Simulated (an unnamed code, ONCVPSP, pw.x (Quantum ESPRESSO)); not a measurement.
## What a changed setting does to a pw.x run (fcc Pa)

Potential: optimised norm-conserving Vanderbilt (ONCV), ONCVPSP 4.0.1.1 (patched build), PBE; core [Xe] 4f14 5d10, reference 5f2 6s2 6p6 6d1 7s2; waves: 6s+7s: rc 3.56 bohr, ncon 4, nbas 7, qcut 4.9 1/bohr, 2 projectors; 6p: rc 3.50 bohr, ncon 4, nbas 7, qcut 4.5 1/bohr, 2 projectors, debl 2.1 Ha; 6d: rc 3.82 bohr, ncon 4, nbas 9, qcut 3 1/bohr, 1 projector; 5f: rc 2.68 bohr, ncon 4, nbas 8, qcut 8.4 1/bohr, 2 projectors, debl 2 Ha; local part: polynomial inside 2.42 bohr (lpopt 5, dvloc0 0 Ha); core correction: Teter function, fcfact 3.75, rcfact 1.45. In the p channel the program set the typed energies aside and used -0.823, 0.050 Ha.

The reference run (k-mesh 12³, cutoffs 55/220 Ry, Fermi–Dirac 0.01 Ry, mixing_beta 0.4, conv_thr 1e-9, no spin) gives 0.81 GPa at 25.207 Å³/atom, where all-electron LAPW gives 0.66 GPa. This run, with its own iteration cap, changes nspin = 2 with starting_magnetization to 0.2.

```
&control
  calculation='scf', prefix='x', pseudo_dir='./', outdir='./tmp', tstress=.true., disk_io='none'
/
&system
  ibrav=0, nat=1, ntyp=1, ecutwfc=55, ecutrho=220, nbnd=14,
  occupations='smearing', smearing='fd', degauss=0.01, nspin=2, starting_magnetization(1)=0.2
/
&electrons
  conv_thr=1e-09, mixing_beta=0.4, electron_maxstep=60
/
ATOMIC_SPECIES
Pa 1.0 Pa.UPF
CELL_PARAMETERS angstrom
  0.00000000 2.32718221 2.32718221
  2.32718221 0.00000000 2.32718221
  2.32718221 2.32718221 0.00000000
ATOMIC_POSITIONS crystal
Pa 0.0000 0.0000 0.0000
K_POINTS automatic
12 12 12 0 0 0
```

```bash
pw.x < Pa.scf.in > Pa.scf.out
```

**Question.** How does the run end?

**Answer.** It converges in 12 iterations; the free energy moves by +0.0 meV/atom and the pressure by +0.00 GPa. The result is that of the reference run.

```
Message from routine setup:
     using ibrav=0 with symmetry is DISCOURAGED, use correct ibrav instead
     lattice parameter (alat)  =       6.2193  a.u.
     unit-cell volume          =     170.1053 (a.u.)^3
     number of electrons       =        13.00
     number of Kohn-Sham states=           14
     kinetic-energy cutoff     =      55.0000  Ry
     charge density cutoff     =     220.0000  Ry
     scf convergence threshold =      1.0E-09
     Exchange-correlation= PBE
     atomic species   magnetization
     number of k points=    72  Fermi-Dirac smearing, width (Ry)=  0.0100
     iteration #  1     ecut=    55.00 Ry     beta= 0.40
     total energy              =     -96.99463875 Ry
     estimated scf accuracy    <       0.39340805 Ry
     total magnetization       =     0.66 Bohr mag/cell
     absolute magnetization    =     0.66 Bohr mag/cell
     iteration #  2     ecut=    55.00 Ry     beta= 0.40
     total energy              =     -97.05794634 Ry
     estimated scf accuracy    <       0.01040055 Ry
     total magnetization       =     0.67 Bohr mag/cell
     absolute magnetization    =     0.67 Bohr mag/cell
     iteration #  3     ecut=    55.00 Ry     beta= 0.40
     total energy              =     -97.06528412 Ry
     estimated scf accuracy    <       0.00294751 Ry
     total magnetization       =     0.52 Bohr mag/cell
     absolute magnetization    =     0.52 Bohr mag/cell
     iteration #  4     ecut=    55.00 Ry     beta= 0.40
     total energy              =     -97.06789647 Ry
     estimated scf accuracy    <       0.00307870 Ry
     total magnetization       =     0.13 Bohr mag/cell
     absolute magnetization    =     0.13 Bohr mag/cell
     iteration #  5     ecut=    55.00 Ry     beta= 0.40
     total energy              =     -97.06868329 Ry
     estimated scf accuracy    <       0.00107797 Ry
     total magnetization       =     0.09 Bohr mag/cell
     absolute magnetization    =     0.10 Bohr mag/cell
     iteration #  6     ecut=    55.00 Ry     beta= 0.40
     total energy              =     -97.06925040 Ry
     estimated scf accuracy    <       0.00001782 Ry
     total magnetization       =    -0.03 Bohr mag/cell
     absolute magnetization    =     0.03 Bohr mag/cell
     iteration #  7     ecut=    55.00 Ry     beta= 0.40
     total energy              =     -97.06931842 Ry
     estimated scf accuracy    <       0.00000730 Ry
     total magnetization       =     0.02 Bohr mag/cell
     absolute magnetization    =     0.02 Bohr mag/cell
     iteration #  8     ecut=    55.00 Ry     beta= 0.40
     total energy              =     -97.06932958 Ry
     estimated scf accuracy    <       0.00000292 Ry
     total magnetization       =     0.00 Bohr mag/cell
     absolute magnetization    =     0.00 Bohr mag/cell
     iteration #  9     ecut=    55.00 Ry     beta= 0.40
     total energy              =     -97.06933021 Ry
     estimated scf accuracy    <       0.00000003 Ry
     total magnetization       =    -0.00 Bohr mag/cell
     absolute magnetization    =     0.00 Bohr mag/cell
     iteration # 10     ecut=    55.00 Ry     beta= 0.40
     total energy              =     -97.06933025 Ry
     estimated scf accuracy    <          3.5E-09 Ry
     total magnetization       =     0.00 Bohr mag/cell
     absolute magnetization    =     0.00 Bohr mag/cell
     iteration # 11     ecut=    55.00 Ry     beta= 0.40
     total energy              =     -97.06933025 Ry
     estimated scf accuracy    <          2.0E-09 Ry
     total magnetization       =     0.00 Bohr mag/cell
     absolute magnetization    =     0.00 Bohr mag/cell
     iteration # 12     ecut=    55.00 Ry     beta= 0.40
     the Fermi energy is    20.0237 ev
!    total energy              =     -97.06933025 Ry
     estimated scf accuracy    <          5.5E-12 Ry
     smearing contrib. (-TS)   =      -0.00771909 Ry
     The total energy is F=E-TS. E is the sum of the following terms:
     one-electron contribution =       5.88320682 Ry
     hartree contribution      =       7.35489453 Ry
     xc contribution           =     -22.20421162 Ry
     ewald contribution        =     -88.09550090 Ry
     total magnetization       =     0.00 Bohr mag/cell
     absolute magnetization    =     0.00 Bohr mag/cell
     convergence has been achieved in  12 iterations
          total   stress  (Ry/bohr**3)                   (kbar)     P=        8.09
     Message from routine punch:
     Nothing written, as per user request (disk_io='none')
```

The run took about 74 s on one core of a shared host (Neoverse-N1, 64 threads, 124 GiB, load 52).

Quantum ESPRESSO was version 7.5.
